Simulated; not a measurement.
Input:

Input:
```yaml
crystal:
  periodic: [false, false, false]
  atoms:
    - {symbol: P, position_ang: [-0.00494663, -0.00315703, 0.11662516]}
    - {symbol: H, position_ang: [0.03811855, 1.04938416, -0.84687971]}
    - {symbol: H, position_ang: [0.03608089, -1.00202865, -0.90249773]}
basis:
  gaussian:
    orbitals: def2-TZVPD
hamiltonian:
  xc: {name: PBE-QIDH}
total_charge: 1
magnetization: {spin_polarized: false}
correlation: {electrons: outside_noble_gas}
```

### Question
Which total energy does the run end on?

### Answer
-341.92466 Eh (PBE-QIDH/def2-TZVPD). The basis has 61 functions.
